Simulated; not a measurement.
Molecule: C$_{4}$H$_{6}$ (charge 0, singlet). SMILES: C1[C@H]2[C@@H]1C2
Geometry: optimised at B3LYP-D3(BJ)/def2-TZVP.

Wanted: vertical triplet-singlet gap, E(triplet) - E(singlet), in eV. Set-up: each state is the SCF solution reached for its charge and spin; dispersion terms only where a functional's name holds one; no spin-orbit coupling; open shells spin-unrestricted; non-relativistic; 6-31G* and kin with 6d, 5d where marked. First-principles rows: single points at B3LYP-D3(BJ) geometries. Levels can end on unlike triplets.

| species | coefficient | E at HF/6-31G*, Eh | E at PBE/def2-TZVPD, Eh |
|---|---|---|---|
| charge 0, triplet | +1 | -154.62540 | -155.56641 |
| charge 0, singlet | -1 | -154.87126 | -155.79323 |

 1 Eh = 27.2114 eV.

Question: Compute it at each level from the table.

Answer: 
- HF/6-31G*: the sum of coefficient times E is 0.24586 Eh, or 6.690 eV. Result: 6.69 eV.
- PBE/def2-TZVPD: the sum of coefficient times E is 0.22682 Eh, or 6.172 eV. Result: 6.17 eV.
